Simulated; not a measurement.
Reactions of C₃H₅O, SMILES `CC[C]=O` radical.

Gas-phase electronic energies from the program, PBE0-D4/def2-TZVP geometries. CCSD(T)/CBS is the MP2 limit (def2-TZVPP, def2-QZVPP) plus CCSD(T) − MP2 in def2-TZVPP, frozen cores. This one scheme is used for every species, atoms too. For atomizations the MP2-based limit and the directly extrapolated one differ by several kJ/mol either way, and by 10 to 25 for some Ge, Se and Sn compounds, so smaller differences from it don't rank the levels. Functionals use def2-TZVPP. No spin–orbit coupling; open shells (•) take unrestricted orbitals. Spin–orbit coupling would lower the free atoms: a little for C, O. One conformer a species, not always the lowest.

```json
{"reaction": "`CC[C]=O`• → `[CH2]OC=C`•", "B2PLYP (eV)": "1.28"}
{"reaction": "`CC[C]=O`• → `C=CC[O]`•", "B2PLYP (eV)": "1.40"}
{"reaction": "`CC[C]=O`• → 3 C• + 5 H• + O•", "B2PLYP (eV)": "37.76"}
{"reaction": "`CC[C]=O`• → `[CH2]C1CO1`•", "B2PLYP (eV)": "1.51"}
```

Q: Give the CCSD(T)/CBS values in the same order. (Estimate.)

A: Computed: 1.27, 1.38, 37.92, 1.44 eV.

Largest T1 diagnostic: 0.020, for `C=CC[O]`•.

Wall-clock times of runs on species here (9 atoms): PBE0-D4/def2-TZVPP single point (4 runs), 0.95 to 7 s each; CCSD(T)/def2-TZVPP single point (4 runs), 45 s to 3 min each. They ran on 4 threads of AMD EPYC 9R45 or Intel Xeon Platinum 8488C (where recorded). Some hosts were shared, so the times are rough. The program was a development build.
